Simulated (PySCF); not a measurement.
# C5H12S (SMILES CC(C)CCS): levels of theory compared

Wanted: a comparison of 6 runs (BLYP/6-31G*, PBE/6-31G*, SVWN5/6-31G*, TPSS/6-31G*, revPBE/6-31G*, CCSD(T)/6-31G*) of C5H12S. Input form: a Python script.

The calculation is run with PySCF 2.14.0.

## 1. Starting point

The species is C5H12S (18 atoms), meant as a singlet with charge 0. SMILES: `CC(C)CCS`. Geometry: relaxed at GFN2-xTB. This is one conformer, not always the lowest.

Some bond lengths: C1–C2 1.527 Å, C2–C3 1.527 Å, C2–C4 1.533 Å, C4–C5 1.521 Å, C5–S6 1.828 Å, C1–H7 1.087 Å, C1–H8 1.088 Å, C1–H9 1.088 Å, C2–H10 1.095 Å, C3–H11 1.087 Å, C3–H12 1.087 Å, C3–H13 1.089 Å, C4–H14 1.094 Å, C4–H15 1.094 Å, C5–H16 1.091 Å, C5–H17 1.088 Å. Some angles: C1–C2–C3 110.0°, C1–C2–C4 109.7°, C3–C2–C4 111.7°, C2–C4–C5 114.2°, C4–C5–S6 113.1°, C1–C2–H10 108.6°, C3–C2–H10 108.6°, C4–C2–H10 108.3°, C2–C1–H7 110.4°, C2–C1–H8 110.4°.

## 2. The energy at BLYP/6-31G(d) (spherical functions) (run 1)

input.py

```python
from pyscf import gto, dft

mol = gto.Mole()
mol.atom = '''
C      0.544780    -0.602300     1.839790
C     -0.209980    -0.108490     0.607360
C     -1.340400    -1.075920     0.265850
C      0.765400     0.059650    -0.563060
C      0.177350     0.778000    -1.768160
S     -0.373610     2.479960    -1.390750
H     -0.133090    -0.707430     2.683440
H      0.999270    -1.571330     1.642470
H      1.331110     0.095660     2.119170
H     -0.645620     0.870610     0.834260
H     -1.990170    -1.210610     1.127360
H     -1.947690    -0.700880    -0.553690
H     -0.938460    -2.047560    -0.015620
H      1.109090    -0.925290    -0.891400
H      1.640650     0.617000    -0.216760
H      0.906320     0.842530    -2.576730
H     -0.713790     0.276080    -2.140530
H      0.818850     2.930320    -1.002990
'''
mol.max_memory = 1860
mol.verbose = 3
mol.basis = '6-31g*'
mol.build()

mf = dft.RKS(mol, xc='blyp')
mf.grids.level = 5
mf.conv_tol = 1e-10
mf.kernel()
if not mf.converged:
    mf = mf.newton().run(mf.mo_coeff, mf.mo_occ)

e_final = mf.e_tot
print('Final energy', e_final)
```

On the command line:

```
$ OMP_NUM_THREADS=1 python input.py
```

What it wrote:

```text
converged SCF energy = -595.772856286673
Final energy -595.772856286673
```

Run time: 55 s. Hardware: 1 thread of Intel Xeon at 2.70GHz, shared host; peak memory 0.63 GiB.

## 3. The energy at PBE/6-31G(d) (spherical functions) (run 2)

calc.py

```python
# 3-Methyl-1-butanethiol
from pyscf import gto, dft

mol = gto.M(
    atom='''
C      0.544780    -0.602300     1.839790
C     -0.209980    -0.108490     0.607360
C     -1.340400    -1.075920     0.265850
C      0.765400     0.059650    -0.563060
C      0.177350     0.778000    -1.768160
S     -0.373610     2.479960    -1.390750
H     -0.133090    -0.707430     2.683440
H      0.999270    -1.571330     1.642470
H      1.331110     0.095660     2.119170
H     -0.645620     0.870610     0.834260
H     -1.990170    -1.210610     1.127360
H     -1.947690    -0.700880    -0.553690
H     -0.938460    -2.047560    -0.015620
H      1.109090    -0.925290    -0.891400
H      1.640650     0.617000    -0.216760
H      0.906320     0.842530    -2.576730
H     -0.713790     0.276080    -2.140530
H      0.818850     2.930320    -1.002990
''',
    basis='6-31g*',
    max_memory=1860,
    charge=0,
    verbose=4,
)

mf = dft.RKS(mol)
mf.xc = 'pbe'
mf.conv_tol = 1e-10
mf.grids.level = 5
mf.kernel()
if not mf.converged:
    mf = mf.newton().run(mf.mo_coeff, mf.mo_occ)

e_tot = mf.e_tot
print('E(%s) = %.9f' % ('PBE', e_tot))
```

On the command line:

```
$ OMP_NUM_THREADS=1 python calc.py
```

What it wrote:

```text
PySCF version 2.14.0

[... 91 lines left out ...]
converged SCF energy = -595.457964458985
E(PBE) = -595.457964459
```

It took 53 s on 1 thread of Intel Xeon at 2.70GHz, shared host; peak memory 0.63 GiB.

Run 3 isn't shown in full; the table further down has it.

## 4. The energy at TPSS/6-31G(d) (spherical functions) (run 4)

input.py

```python
from pyscf import gto, dft

system = gto.M(
    atom=[
    ('C', (0.544780, -0.602300, 1.839790)),
    ('C', (-0.209980, -0.108490, 0.607360)),
    ('C', (-1.340400, -1.075920, 0.265850)),
    ('C', (0.765400, 0.059650, -0.563060)),
    ('C', (0.177350, 0.778000, -1.768160)),
    ('S', (-0.373610, 2.479960, -1.390750)),
    ('H', (-0.133090, -0.707430, 2.683440)),
    ('H', (0.999270, -1.571330, 1.642470)),
    ('H', (1.331110, 0.095660, 2.119170)),
    ('H', (-0.645620, 0.870610, 0.834260)),
    ('H', (-1.990170, -1.210610, 1.127360)),
    ('H', (-1.947690, -0.700880, -0.553690)),
    ('H', (-0.938460, -2.047560, -0.015620)),
    ('H', (1.109090, -0.925290, -0.891400)),
    ('H', (1.640650, 0.617000, -0.216760)),
    ('H', (0.906320, 0.842530, -2.576730)),
    ('H', (-0.713790, 0.276080, -2.140530)),
    ('H', (0.818850, 2.930320, -1.002990)),
],
    verbose=3,
    max_memory=1860,
    charge=0,
    basis='6-31g*',
)

myscf = dft.RKS(system)
myscf.xc = 'tpss'
myscf.grids.level = 5
myscf.conv_tol = 1e-10
myscf.kernel()
if not myscf.converged:
    myscf = myscf.newton().run(myscf.mo_coeff, myscf.mo_occ)

energy = myscf.e_tot
print('E = %.10f Eh' % energy)
```

On the command line:

```
$ OMP_NUM_THREADS=1 python input.py
```

What it wrote:

```text
converged SCF energy = -595.983646987351
E = -595.9836469874 Eh
```

Wall time 89 s (1 thread of Intel Xeon at 2.70GHz, shared host); peak memory 0.69 GiB.

Run 5 isn't shown in full; the table further down has it.

## 5. A single-point energy at CCSD(T)/6-31G(d) (spherical functions) (run 6)

calc.py

```python
from pyscf import gto, scf, cc

mol = gto.M(
    atom='''
C        0.544780      -0.602300       1.839790
C       -0.209980      -0.108490       0.607360
C       -1.340400      -1.075920       0.265850
C        0.765400       0.059650      -0.563060
C        0.177350       0.778000      -1.768160
S       -0.373610       2.479960      -1.390750
H       -0.133090      -0.707430       2.683440
H        0.999270      -1.571330       1.642470
H        1.331110       0.095660       2.119170
H       -0.645620       0.870610       0.834260
H       -1.990170      -1.210610       1.127360
H       -1.947690      -0.700880      -0.553690
H       -0.938460      -2.047560      -0.015620
H        1.109090      -0.925290      -0.891400
H        1.640650       0.617000      -0.216760
H        0.906320       0.842530      -2.576730
H       -0.713790       0.276080      -2.140530
H        0.818850       2.930320      -1.002990
''',
    verbose=4,
    charge=0,
    basis='6-31g*',
    max_memory=1860,
)

mf = scf.RHF(mol)
mf.conv_tol = 1e-10
mf.kernel()
if not mf.converged:
    mf = mf.newton().run(mf.mo_coeff, mf.mo_occ)

mycc = cc.CCSD(mf, frozen=10)
mycc.kernel()
e_t = mycc.ccsd_t()
e_final = mycc.e_tot + e_t
print('E = %.10f Eh' % e_final)
```

On the command line:

```
$ OMP_NUM_THREADS=1 python calc.py
```

What it wrote:

```text
PySCF version 2.14.0

[... 74 lines left out ...]
converged SCF energy = -593.833856301559
[... 12 lines left out ...]
Init t2, MP2 energy = -594.608851789846  E_corr(MP2) -0.774995488287022
[... 11 lines left out ...]
CCSD converged
[... 2 lines left out ...]
E = -594.7127308895 Eh
```

It took 2 min on 1 thread of Intel Xeon at 2.70GHz, shared host; peak memory 1 GiB.

## 6. The series

```
run                                 level  integration grid  frozen core orbitals  energy (Eh)  dipole moment (D) of the reference  HOMO energy (eV)  LUMO energy (eV)  wall time
  1     BLYP/6-31G* (spherical functions)                 5                     –  -595.772856                                1.65             -5.10              0.26       55 s
  2      PBE/6-31G* (spherical functions)                 5                     –  -595.457964                                1.72             -5.29              0.12       53 s
  3    SVWN5/6-31G* (spherical functions)                 5                     –  -592.654928                                1.76             -5.37             -0.04       29 s
  4     TPSS/6-31G* (spherical functions)                 5                     –  -595.983647                                1.73             -5.43              0.30       89 s
  5   revPBE/6-31G* (spherical functions)                 5                     –  -595.780438                                1.72             -5.26              0.20       53 s
  6  CCSD(T)/6-31G* (spherical functions)                 –                    10  -594.712731                                1.75             -9.54              4.83      2 min
```

## 7. What came out

| quantity | value |
| --- | --- |
| run 6: total energy | -594.71273 Eh |
| run 6: dipole moment (Hartree–Fock density) | 1.75 D |
| run 6: HOMO energy (Hartree–Fock orbitals) | -9.54 eV |
| run 6: LUMO energy (Hartree–Fock orbitals) | 4.83 eV |
| run 6: HOMO–LUMO gap (Hartree–Fock orbitals) | 14.37 eV |
| run 6: correlation energy (10 core orbitals frozen) | -878.9 mEh |
| run 6: (T) correction | -24.94 mEh |
| run 6: T1 diagnostic | 0.008 |

Over runs 1, 2, 3, 4, 5 the dipole moment (its size) runs from 1.65 D (BLYP/6-31G*) to 1.76 D (SVWN5/6-31G*). Over runs 1, 2, 3, 4, 5 the HOMO–LUMO gap runs from 5.33 eV (SVWN5/6-31G*) to 5.73 eV (TPSS/6-31G*). Totals of different functionals can't be ranked against each other. All runs together took 6.7 min, the longest 2 min.
